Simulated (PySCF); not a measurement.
# C4H6 (SMILES C1C2CC12) at 6 levels

We compute a comparison of 6 runs (HF/3-21G, HF/def2-SVP, B3LYP/6-31G*, wB97X/6-31G**, MP2/3-21G) of C4H6. The job is set up through a Python script.

The results are computed with PySCF 2.14.0.

### 1 The molecule

C4H6: 10 atoms, total charge 0, spin state singlet. SMILES: `C1C2CC12`. The coordinates come from a PBE0-D4/def2-TZVP relaxation.

Bond lengths: C1–C2 1.489 Å, C2–C3 1.489 Å, C1–C4 1.489 Å, C2–C4 1.478 Å, C3–C4 1.489 Å, C1–H5 1.086 Å, C1–H6 1.091 Å, C2–H7 1.078 Å, C3–H8 1.091 Å, C3–H9 1.086 Å, C4–H10 1.078 Å. Some angles: C1–C2–C3 98.3°, C1–C2–C4 60.3°, C3–C2–C4 60.3°, C2–C1–C4 59.5°, C2–C3–C4 59.5°, C1–C4–C2 60.3°, C1–C4–C3 98.3°, C2–C4–C3 60.3°, C1–C2–H7 130.1°, C3–C2–H7 130.1°.

### 2 Energy and forces at HF/3-21G (run 1)

Contents of input.xyz:

```xyz
10

C     -0.500360     0.926240    -0.506260
C     -0.480080    -0.553570    -0.339790
C      0.234320    -0.614330     0.965540
C      0.762290     0.222750    -0.147350
H     -0.581140     1.306650    -1.520300
H     -0.999060     1.537560     0.247130
H     -0.700790    -1.335320    -1.047900
H     -0.206710    -0.123920     1.834450
H      0.771970    -1.530770     1.190450
H      1.699560     0.164700    -0.675970
```

Contents of run.py:

```python
import pyscf.grad
from pyscf import gto

system = gto.M(
    atom='input.xyz',
    verbose=4,
    charge=0,
    basis='3-21g',
    max_memory=1860,
)

hf = system.RHF()
hf.conv_tol = 1e-10
hf.kernel()
if not hf.converged:
    hf = hf.newton().run(hf.mo_coeff, hf.mo_occ)

etot = hf.e_tot
print('E = %.10f Eh' % etot)
grad = hf.Gradients().kernel()
dip = hf.dip_moment()
pop, q = hf.mulliken_pop()
```

Run with:

```sh
OMP_NUM_THREADS=1 python run.py
```

What it wrote:

```text
PySCF version 2.14.0

[... 62 lines left out ...]
converged SCF energy = -153.983797897737
[... 12 lines left out ...]
Dipole moment(X, Y, Z, Debye):  0.38571, -0.45237, -0.66604
[... 59 lines left out ...]
charge of    9H =      0.22922
```

It took 1.5 s on 1 thread of Arm Neoverse V1, shared host; peak memory 0.12 GiB.

### 3 Energy and forces at HF/def2-SVP (run 2)

Contents of run.py:

```python
import pyscf.grad
from pyscf import gto, scf

mol = gto.M(
    atom='''
C       -0.500360       0.926240      -0.506260
C       -0.480080      -0.553570      -0.339790
C        0.234320      -0.614330       0.965540
C        0.762290       0.222750      -0.147350
H       -0.581140       1.306650      -1.520300
H       -0.999060       1.537560       0.247130
H       -0.700790      -1.335320      -1.047900
H       -0.206710      -0.123920       1.834450
H        0.771970      -1.530770       1.190450
H        1.699560       0.164700      -0.675970
''',
    basis='def2-svp',
    verbose=4,
    max_memory=1860,
)

mf = scf.RHF(mol)
mf.conv_tol = 1e-10
mf.kernel()
if not mf.converged:
    mf = mf.newton().run(mf.mo_coeff, mf.mo_occ)

energy = mf.e_tot
print('Final energy', energy)
grad = mf.Gradients().kernel()
dip = mf.dip_moment()
pop, q = mf.mulliken_pop()
```

Run with:

```sh
OMP_NUM_THREADS=1 python run.py
```

What it wrote:

```text
PySCF version 2.14.0

[... 64 lines left out ...]
converged SCF energy = -154.762268413935
Final energy -154.76226841393526
[... 11 lines left out ...]
Dipole moment(X, Y, Z, Debye):  0.32792, -0.38458, -0.56624
[... 97 lines left out ...]
charge of    9H =      0.05859
```

Wall time 5.7 s (1 thread of Arm Neoverse V1, shared host); peak memory 0.17 GiB.

Runs 3 to 5 aren't shown in full; the table further down has their settings and results.

### 4 Energy and gradient at MP2/3-21G (run 6)

Contents of job.py:

```python
# Bicyclo[1.1.0]butane
import pyscf.grad
from pyscf import gto, mp

molecule = gto.M(
    atom='''
C     -0.945543     1.750340    -0.956693
C     -0.907220    -1.046096    -0.642110
C      0.442801    -1.160915     1.824606
C      1.440519     0.420936    -0.278451
H     -1.098195     2.469211    -2.872951
H     -1.887950     2.905567     0.467008
H     -1.324301    -2.523389    -1.980244
H     -0.390625    -0.234175     3.466608
H      1.458812    -2.892736     2.249624
H      3.211703     0.311238    -1.277398
''',
    max_memory=1860,
    unit='bohr',
    basis='3-21g',
    verbose=4,
)

mf = molecule.RHF()
mf.conv_tol = 1e-10
mf.kernel()
if not mf.converged:
    mf = mf.newton().run(mf.mo_coeff, mf.mo_occ)

pt = mp.MP2(mf, frozen=4).run()
energy = pt.e_tot
print(f'total energy: {energy:.8f} hartree')
grad = pt.Gradients().kernel()
dip = mf.dip_moment()
pop, q = mf.mulliken_pop()
```

Run with:

```sh
OMP_NUM_THREADS=1 python job.py
```

What it wrote:

```text
PySCF version 2.14.0

[... 62 lines left out ...]
converged SCF energy = -153.983797885716
[... 8 lines left out ...]
total energy: -154.34004422 hartree
[... 8 lines left out ...]
Dipole moment(X, Y, Z, Debye):  0.38571, -0.45237, -0.66604
[... 59 lines left out ...]
charge of    9H =      0.22922
```

Wall time 2 s (1 thread of Arm Neoverse V1, shared host); peak memory 0.16 GiB.

### 5 Overview of the runs

```tsv
run	level	integration grid	Cartesian functions	energy (Eh)	dipole moment (D) of the reference	HOMO energy (eV)	LUMO energy (eV)	wall time
1	HF/3-21G	–	no	-153.983798	0.89	-9.68	7.38	1.5 s
2	HF/def2-SVP	–	no	-154.762268	0.76	-9.78	5.25	5.7 s
3	B3LYP/6-31G* (spherical functions)	5	no	-155.944960	0.77	-6.53	2.86	20 s
4	B3LYP/6-31G* (Cartesian functions)	5	yes	-155.947628	0.77	-6.53	2.86	22 s
5	wB97X/6-31G** (spherical functions)	5	no	-155.919353	0.77	-9.18	5.36	40 s
6	MP2/3-21G	–	no	-154.340044	0.89	-9.68	7.38	2 s
```

### 6 Summary of results

```
                                          quantity          value
                               run 6: total energy  -154.34004 Eh
       run 6: dipole moment (Hartree–Fock density)         0.89 D
        run 6: HOMO energy (Hartree–Fock orbitals)       -9.68 eV
        run 6: LUMO energy (Hartree–Fock orbitals)        7.38 eV
      run 6: HOMO–LUMO gap (Hartree–Fock orbitals)       17.06 eV
run 6: correlation energy (4 core orbitals frozen)     -356.2 mEh
                   run 6: largest force on an atom     2.448 eV/Å
```

What this shows: Over runs 1, 2, 3, 4, 5 the dipole moment (its size) runs from 0.76 D (HF/def2-SVP) to 0.89 D (HF/3-21G). Over runs 1, 2, 3, 4, 5 the HOMO–LUMO gap runs from 9.39 eV (B3LYP/6-31G*) to 17.06 eV (HF/3-21G). The two ends differ in method and basis. Totals of different functionals can't be ranked against each other. All runs together took 92 s, the longest 40 s.
